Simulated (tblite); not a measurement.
Species: C4H7O (doublet state).
Cartesian coordinates in Å at the GFN2-xTB level; atoms count from 1:
```xyz
12
C4H7O angstrom
C     -1.5267   -0.4697   -0.0500
C     -0.7065    0.7725    0.0047
C      0.6239    0.8526    0.0372
C      1.5708   -0.3068    0.0249
O      2.8551   -0.0543    0.0593
H     -2.1479   -0.4575   -0.9458
H     -0.9227   -1.3714   -0.0545
H     -2.2011   -0.5006    0.8059
H     -1.2832    1.6890    0.0166
H      1.1068    1.8191    0.0748
H      1.3345   -0.9627   -0.8549
H      1.2982   -1.0110    0.8557
```

Computed values, GFN2-xTB/tblite, gas phase, harmonic and unscaled. The method is semi-empirical: single wavenumbers can be off by several per cent or more. One conformer, not necessarily the lowest. Open shells enter through the occupations alone, without spin polarisation, and single modes of such species can be off by tens of per cent.

Harmonic wavenumbers (cm⁻¹): 74.2, 107.3, 208.0, 335.8, 404.2, 508.0, 595.6, 735.4, 925.9, 962.4, 993.2, 1022.8, 1062.5, 1105.3, 1193.3, 1213.7, 1248.4, 1319.0, 1357.1, 1399.3, 1467.4, 1476.2, 1676.9, 2517.2, 2616.1, 2996.5, 3013.5, 3046.3, 3067.7, 3084.5.

A = 15718, B = 2614, C = 2303 MHz; mass 71.050 u (most abundant isotopes); point group Cs, symmetry number 1; spin multiplicity 2.

**Question.** Zero-point energy?

**Answer.** ½Σν̃ = 20867 cm⁻¹ = 59.66 kcal/mol.

**Question.** Entropy at 350 K, 1 bar (ideal gas, RRHO, classical rotation)?

**Answer.** Translation 39.52, rotation 26.11, vibration 16.39, spin (R ln 2) 1.38: S = 83.4 cal/(mol K).

**Question.** And Cp and H(350 K) − H(0)?

**Answer.** Cp = 26.16 cal/(mol K), of which vibrations give 18.22 (their classical limit is 30 R = 59.6); H(350 K) − H(0) = 5.86 kcal/mol without the zero-point energy, 3.08 from vibrations.

**Question.** What must be added to the electronic energy to get the Gibbs energy at 350 K and 1 bar?

**Answer.** ZPE + [H(350 K) − H(0)] − T·S = 59.66 + 5.86 − 29.19 = 36.33 kcal/mol.

**Question.** How do the functions run with temperature in this model?

**Answer.** 
```tsv
T (K)	S (cal/(mol K))	Cp (cal/(mol K))	H − H(0) (kcal/mol)	G − H(0) (kcal/mol)	ln q(vib)
50	52.8	10.5	0.44	-2.20	0.18
100	60.9	13.1	1.03	-5.05	0.72
298.15	79.5	23.2	4.58	-19.11	3.18
373.15	85.1	27.5	6.48	-25.28	4.12
500	94.1	34.2	10.40	-36.66	5.75
750	109.9	43.9	20.24	-62.22	8.98
1000	123.5	50.3	32.06	-91.44	12.10
```

q(vib) and H(0) count from the zero-point level.

**Question.** Blend soft modes into free rotors: weight 1/[1 + (100 cm⁻¹/ν̃)⁴] for the oscillator and the rest for a rotor with moment μB/(μ + B), μ = h/(8π²ν), B = 10⁻⁴⁴ kg m². What vibrational entropy results?

**Answer.** 15.30 cal/(mol K) in place of 16.39, which changes −T·S at 350 K by +0.38 kcal/mol.

**Question.** Which modes carry the vibrational entropy at 350 K?

**Answer.** 74.2 cm⁻¹: 4.35; 107.3 cm⁻¹: 3.63; 208.0 cm⁻¹: 2.36; 335.8 cm⁻¹: 1.50; 404.2 cm⁻¹: 1.19; 508.0 cm⁻¹: 0.85 cal/(mol K); the other 24 give 2.51 together.

Hindered rotation and anharmonicity are outside this model. Other conformers, if any are populated, would add a mixing term that is left out.

The GFN2-xTB harmonic vibrations run behind this (12 atoms in its input) needed 0.24 s (wall time) on one thread of AMD EPYC 7R43. The host was shared with other jobs, which can slow a run.
